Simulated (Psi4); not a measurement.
# HF/STO-3G run of C4H4 (1-buten-3-yne)

Aim: the vertical ionisation energy of C4H4 (1-buten-3-yne) at HF/STO-3G, from 2 runs. The job is set up through a Python script.

The calculation is run with Psi4 1.11.

### 1 The molecule

C4H4: 8 atoms, total charge 0, spin state singlet. SMILES: `C#CC=C`. Geometry: relaxed at PBE0-D4/def2-TZVP.

Bond lengths: C1–C2 1.203 Å, C2–C3 1.418 Å, C3–C4 1.332 Å, C1–H5 1.064 Å, C3–H6 1.087 Å, C4–H7 1.083 Å, C4–H8 1.083 Å. Angles: C1–C2–C3 178.4°, C2–C3–C4 124.2°, C2–C1–H5 179.5°, C2–C3–H6 116.0°, C4–C3–H6 119.8°, C3–C4–H7 120.7°, C3–C4–H8 121.4°, H7–C4–H8 117.8°.

### 2 Energy and gradient at HF/STO-3G

c4h4.xyz

```xyz
8
C4H4
C     -1.091410     1.580200    -0.894340
C     -0.344360     0.836000    -0.315100
C      0.557310    -0.009980     0.378930
C      0.447630    -1.336260     0.433930
H     -1.757270     2.231190    -1.409380
H      1.379720     0.485740     0.888310
H      1.169620    -1.929270     0.981270
H     -0.361240    -1.857610    -0.063610
```

job.py

```python
import psi4

psi4.set_memory('2200 MB')
psi4.set_num_threads(1)
psi4.set_output_file('run.log', False)

with open('c4h4.xyz') as f:
    atoms = ''.join(f.readlines()[2:])
mol = psi4.geometry('0 1\n' + atoms + 'symmetry c1\nno_reorient\nno_com')

psi4.set_options(dict(basis='STO-3G', puream=True, e_convergence=1e-09, d_convergence=1e-08, scf_type='pk'))

result, w = psi4.gradient("scf", return_wfn=True)
psi4.oeprop(w, "LOWDIN_CHARGES", "MULLIKEN_CHARGES", "DIPOLE", title="SCF")
print('gradient / Eh bohr^-1')
print(result.np.round(6))
print(f'energy = {w.energy():.10f} Eh')
for k, v in sorted(psi4.core.scalar_variables().items()):
    print(f'{k:45s} {v:18.10f}')
```

Started as:

```sh
python job.py
```

run.log:

```text
[...]
  Running in c1 symmetry.
[...]
  Nuclear repulsion =   90.450175795155275
[...]
  Multiplicity = 1
[...]
  Nalpha       = 14
  Nbeta        = 14
[...]
    Number of basis functions: 24
[...]
   @RHF iter   1:  -151.79345791613915   -2.80608e+00   4.11450e-03 DIIS/ADIIS
[...]
   @RHF iter  11:  -151.80204418396193   -9.63496e-12   9.70713e-09 DIIS
[...]
    Orbital Energies [Eh]
    ---------------------
    Doubly Occupied:
       1A    -11.056865     2A    -11.038408     3A    -11.002168
       4A    -10.987961     5A     -1.028680     6A     -0.934875
       7A     -0.780931     8A     -0.665103     9A     -0.615880
      10A     -0.561240    11A     -0.487946    12A     -0.414469
      13A     -0.333099    14A     -0.281891
[...]
  @RHF Final Energy:  -151.80204418396193
   => Energetics <=
    Nuclear Repulsion Energy =             90.4501757951552747
    One-Electron Energy =                -384.1254100983694570
    Two-Electron Energy =                 141.8731901192522855
    Total Energy =                       -151.8020441839619252
[...]
  -Total Gradient:
     Atom            X                  Y                   Z
    ------   -----------------  -----------------  -----------------
       1       -0.052586220368     0.053961522000    -0.040930111741
       2        0.073576483571    -0.074763188542     0.057183882219
       3       -0.019654872377     0.043195616312    -0.017542003573
       4       -0.002433658557    -0.025574191804     0.000842434569
       5        0.000598886231    -0.000640429694     0.000471006166
       6        0.000451981024     0.000950551083     0.000221861982
       7        0.001771151646     0.001518871496     0.001044568304
       8       -0.001723751170     0.001351249149    -0.001291637926
[...]
 Multipole Moments:
 ------------------------------------------------------------------------------------
     Multipole            Electronic (a.u.)      Nuclear  (a.u.)        Total (a.u.)
 ------------------------------------------------------------------------------------
 L = 1.  Multiply by 2.5417464519 to convert [e a0] to [Debye]
 Dipole X            :          4.1145007           -4.0707535            0.0437471
 Dipole Y            :        -10.2167749           10.1096757           -0.1070992
 Dipole Z            :          3.7872474           -3.7471190            0.0401284
 Magnitude           :                                                    0.1224514
[...]
  Mulliken Charges: (a.u.)
   Center  Symbol    Alpha    Beta     Spin     Total
       1     C     3.05960  3.05960  0.00000 -0.11920
       2     C     3.01974  3.01974  0.00000 -0.03948
       3     C     3.03173  3.03173  0.00000 -0.06346
       4     C     3.05377  3.05377  0.00000 -0.10755
       5     H     0.44722  0.44722  0.00000  0.10556
       6     H     0.46071  0.46071  0.00000  0.07859
       7     H     0.46424  0.46424  0.00000  0.07153
       8     H     0.46299  0.46299  0.00000  0.07402
   Total alpha = 14.00000, Total beta = 14.00000, Total charge =  0.00000
[...]
```

Standard output:

```text
gradient / Eh bohr^-1
[[-0.052586  0.053962 -0.04093 ]
 [ 0.073576 -0.074763  0.057184]
 [-0.019655  0.043196 -0.017542]
 [-0.002434 -0.025574  0.000842]
 [ 0.000599 -0.00064   0.000471]
 [ 0.000452  0.000951  0.000222]
 [ 0.001771  0.001519  0.001045]
 [-0.001724  0.001351 -0.001292]]
energy = -151.8020441840 Eh
CURRENT ENERGY                                   -151.8020441840
CURRENT REFERENCE ENERGY                         -151.8020441840
DD SOLVATION ENERGY                                 0.0000000000
HF KINETIC ENERGY                                 150.8430454633
HF POTENTIAL ENERGY                              -302.6450896473
HF TOTAL ENERGY                                  -151.8020441840
HF VIRIAL RATIO                                     2.0063575932
NUCLEAR REPULSION ENERGY                           90.4501757952
ONE-ELECTRON ENERGY                              -384.1254100984
PCM POLARIZATION ENERGY                             0.0000000000
PE ENERGY                                           0.0000000000
SCF ITERATION ENERGY                             -151.8020441840
SCF ITERATIONS                                     11.0000000000
SCF TOTAL ENERGY                                 -151.8020441840
TWO-ELECTRON ENERGY                               141.8731901193
```

It took 4.2 s on 1 thread of Intel Xeon at 2.50GHz (Skylake/Cascade Lake), shared host; peak memory 0.18 GiB.

### 3 The doublet cation, same level

run.py

```python
import psi4

psi4.set_memory('2200 MB')
psi4.set_num_threads(1)
psi4.core.set_output_file('run.log', False)

mol = psi4.geometry("""
1 2
C     -1.091410     1.580200    -0.894340
C     -0.344360     0.836000    -0.315100
C      0.557310    -0.009980     0.378930
C      0.447630    -1.336260     0.433930
H     -1.757270     2.231190    -1.409380
H      1.379720     0.485740     0.888310
H      1.169620    -1.929270     0.981270
H     -0.361240    -1.857610    -0.063610
symmetry c1
""")

options = {'basis': 'STO-3G', 'reference': 'uhf', 'puream': True, 'e_convergence': 1e-09, 'd_convergence': 1e-08, 'scf_type': 'pk', 'maxiter': 100}
psi4.set_options(options)

energy_value, wavefunction = psi4.gradient('scf', return_wfn=True)
psi4.oeprop(wavefunction, 'MAYER_INDICES', 'MULLIKEN_CHARGES', 'DIPOLE', title='SCF')
print('gradient / Eh bohr^-1')
print(energy_value.np.round(6))
print(f'energy = {wavefunction.energy():.10f} Eh')
```

Started as:

```sh
python run.py
```

run.log:

```text
[...]
  Running in c1 symmetry.
[...]
  Nuclear repulsion =   90.450175795155275
[...]
  Multiplicity = 2
[...]
  Nalpha       = 14
  Nbeta        = 13
[...]
    Number of basis functions: 24
[...]
   @UHF iter   1:  -151.50777153089433   -2.52039e+00   9.12760e-03 ADIIS/DIIS
[...]
   @UHF iter  21:  -151.55444151499387   -4.54747e-13   6.70720e-09 DIIS
[...]
   @S^2 Observed:                9.451648323E-01
[...]
  @UHF Final Energy:  -151.55444151499387
   => Energetics <=
    Nuclear Repulsion Energy =             90.4501757951552747
    One-Electron Energy =                -375.5360431806552697
    Two-Electron Energy =                 133.5314258705061548
    Total Energy =                       -151.5544415149938686
  UHF NO Occupations:
  HONO-2 :   12  A 1.9686376
  HONO-1 :   13  A 1.9355432
[...]
  -Total Gradient:
     Atom            X                  Y                   Z
    ------   -----------------  -----------------  -----------------
       1        0.021264897450    -0.020423016975     0.016412795471
       2       -0.050729072286     0.053849202925    -0.039660522792
       3        0.010844767584    -0.111151378085     0.018199051699
       4        0.012475414284     0.081634114467     0.000495297185
       5        0.012365855064    -0.012418556653     0.009598731758
       6       -0.006389038350    -0.004536599133    -0.003886919187
       7       -0.006439182062     0.006440514811    -0.004996914492
       8        0.006606358316     0.006605718644     0.003838480358
[...]
 Multipole Moments:
 ------------------------------------------------------------------------------------
     Multipole            Electronic (a.u.)      Nuclear  (a.u.)        Total (a.u.)
 ------------------------------------------------------------------------------------
 L = 1.  Multiply by 2.5417464519 to convert [e a0] to [Debye]
 Dipole X            :         -0.7583940            0.7451945           -0.0131995
 Dipole Y            :          1.6684082           -1.8506709           -0.1822627
 Dipole Z            :         -0.6771320            0.6859619            0.0088299
 Magnitude           :                                                    0.1829533
[...]
  Mulliken Charges: (a.u.)
   Center  Symbol    Alpha    Beta     Spin     Total
       1     C     3.42310  2.48216  0.94094  0.09474
       2     C     2.74387  3.16421 -0.42035  0.09192
       3     C     2.97922  2.97407  0.00515  0.04671
       4     C     3.31155  2.66012  0.65143  0.02833
       5     H     0.35401  0.42855 -0.07453  0.21744
       6     H     0.40573  0.41612 -0.01040  0.17815
       7     H     0.38901  0.43547 -0.04646  0.17553
       8     H     0.39351  0.43930 -0.04579  0.16718
   Total alpha = 14.00000, Total beta = 13.00000, Total charge =  1.00000
[...]
```

Standard output:

```text
gradient / Eh bohr^-1
[[ 0.021265 -0.020423  0.016413]
 [-0.050729  0.053849 -0.039661]
 [ 0.010845 -0.111151  0.018199]
 [ 0.012475  0.081634  0.000495]
 [ 0.012366 -0.012419  0.009599]
 [-0.006389 -0.004537 -0.003887]
 [-0.006439  0.006441 -0.004997]
 [ 0.006606  0.006606  0.003838]]
energy = -151.5544415150 Eh
```

Run time: 4.8 s. Hardware: 1 thread of Intel Xeon at 2.50GHz (Skylake/Cascade Lake), shared host; peak memory 0.18 GiB.

### 4 Outcome

Level: HF/STO-3G.

```
                                          quantity          value
                        singlet C4H4: total energy  -151.80204 Eh
                       singlet C4H4: dipole moment         0.31 D
                         singlet C4H4: HOMO energy       -7.67 eV
                         singlet C4H4: LUMO energy        6.91 eV
                       singlet C4H4: HOMO–LUMO gap       14.58 eV
            singlet C4H4: largest force on an atom     6.143 eV/Å
                      doublet cation: total energy  -151.55444 Eh
doublet cation: HOMO energy (highest over α and β)      -17.21 eV
 doublet cation: LUMO energy (lowest over α and β)       -5.98 eV
                              doublet cation: ⟨S²⟩          0.945
          doublet cation: largest force on an atom     5.819 eV/Å
vertical ionisation energy (to the doublet cation)       6.738 eV
```

What this shows: The vertical ionisation energy comes to 6.74 eV (155 kcal/mol). In a minimal basis such a difference can be off by several eV, whatever the method. Mulliken charges (singlet C4H4) run from -0.12 on C1 to +0.11 on H5. ⟨S²⟩ (doublet cation) is 0.95 where a pure doublet has 0.75: the reference is spin-contaminated.
